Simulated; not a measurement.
A run for the program: R-wB97X-V/def2-TZVPPD on CH4 (SMILES C). Files ending in .json are basis or fitting sets from the Basis Set Exchange.

Input:
```yaml
crystal:
  periodic: [false, false, false]
  atoms:
    - {symbol: C, position_ang: [-0.15336261, 0.00769633, 0.50165237]}
    - {symbol: H, position_ang: [-1.19013570, -0.28098279, 0.67117917]}
    - {symbol: H, position_ang: [0.23125696, -0.51924718, -0.37070525]}
    - {symbol: H, position_ang: [-0.10186628, 1.08184932, 0.32642937]}
    - {symbol: H, position_ang: [0.44208083, -0.24752226, 1.37654743]}
basis:
  gaussian:
    orbitals: def2-TZVPPD.json
hamiltonian:
  xc: {name: wB97X-V}
scf: {lower_state_search: off}
```

The head of its log:

```
WARN dft: RAYON_NUM_THREADS=1 ignored (pool sized by the plan → 1); use --threads N
Functional definition: wB97X-V
these checks for a lower state are left out or cut short: stability, starts, cluster_reference, orbital_swaps, neighbouring_geometries, increment
integrals: 0.02 GiB planned
410 factors; their error is unknown
integrals: 0.05 GiB planned
151 factors; integrals over basis functions are off by at most 1.9e-5 eV
mean field: 0.28 GiB planned
mean field evaluation 1: about -1100.5144 eV, gradient 3.1e1 eV
mean field evaluation 2: about -1101.6148 eV, gradient 2.0e1 eV
```

Q: What total energy does the run end on?

A: -40.5165 hartree.
